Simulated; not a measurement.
## CH₆OSi, SMILES CO[SiH3]: a rigid scan of one bond length, step by step

Program: an electronic-structure code through its Python package.

The cells in order, each with its output:

In [1]:
```python
from dataclasses import dataclass

import dft as az
import numpy as np
```

In [2]:
```python
@dataclass(frozen=True)
class RunConfig:
    basis_set: str = "def2-SVP"
    functional: str = "B3LYP"
```

In [3]:
```python
settings = RunConfig()
```

In [4]:
```python
geometry_ang = [
    ("C", [-0.394, 0.9549, -0.7665]),
    ("O", [0.6529, 0.1385, -0.5225]),
    ("Si", [0.4782, -0.9812, 0.6813]),
    ("H", [-1.2544, 0.4424, -1.0879]),
    ("H", [-0.1669, 1.6584, -1.6206]),
    ("H", [-0.674, 1.6379, 0.0925]),
    ("H", [1.7876, -1.7709, 0.8032]),
    ("H", [-0.5927, -1.8624, 0.3863]),
    ("H", [0.2517, -0.264, 2.0172]),
]
molecule = az.Crystal.molecule()
for symbol, xyz in geometry_ang:
    molecule = molecule.atom(symbol, xyz)
```

In [5]:
```python
symbols = [site.symbol for site in molecule.cartesian_sites]
start = np.array([site.position_ang for site in molecule.cartesian_sites])
axis = (start[6] - start[2]) / np.linalg.norm(start[6] - start[2])
moving = [6]
lengths, energies = [1.35, 1.411, 1.473, 1.534, 1.595, 1.657, 1.718, 1.81], []
for length in lengths:
    xyz = start.copy()
    xyz[moving] += (length - np.linalg.norm(start[6] - start[2])) * axis
    point = az.Crystal.molecule()
    for symbol, place in zip(symbols, xyz):
        point = point.atom(symbol, place.tolist())
    job = point.calculation()
    job = job.basis(gaussian=settings.basis_set).functional(settings.functional)
    summary = job.run(threads=1).report
    energies.append(summary["free_energy_ev"])
    print(f"r = {length:6.3f} A  E = {energies[-1]:.5f} eV  <S^2> = {abs(summary['mean_field']['state']['spin_squared']):.3f}")
```
```text
r =  1.350 A  E = -11055.17123 eV  <S^2> = 0.000
r =  1.411 A  E = -11055.32198 eV  <S^2> = 0.000
r =  1.473 A  E = -11055.37865 eV  <S^2> = 0.000
r =  1.534 A  E = -11055.36120 eV  <S^2> = 0.000
r =  1.595 A  E = -11055.28839 eV  <S^2> = 0.000
r =  1.657 A  E = -11055.17165 eV  <S^2> = 0.000
r =  1.718 A  E = -11055.02559 eV  <S^2> = 0.000
r =  1.810 A  E = -11054.76485 eV  <S^2> = 0.000
```

In [6]:
```python
# quartic fit about the minimum
fit = np.polynomial.Polynomial.fit(lengths, np.array(energies) - min(energies), 4).convert()
roots = [r.real for r in fit.deriv().roots() if abs(r.imag) < 1e-9 and fit.deriv(2)(r.real) > 0]
r_e = min(roots, key=lambda r: abs(r - lengths[int(np.argmin(energies))]))
print(f"minimum of the fit at {r_e:.4f} A, force constant {fit.deriv(2)(r_e):.2f} eV/A^2")
```
```text
minimum of the fit at 1.4867 A, force constant 18.40 eV/A^2
```

What to keep in mind:
- The settings weren't tested for convergence.
- The rest of the molecule is held rigid at a force-field or estimated start geometry, and the basis set is modest; single-reference methods fail as a bond breaks.
- b3lyp holds the VWN-RPA fit, as in Gaussian; the form of ORCA and Turbomole is b3lyp5.
- The orbitals are restricted, so S² is zero by construction.
- It ran for 11 s on 1 thread of Arm Neoverse V2, with other jobs on the host, peak memory 0.2 GiB.
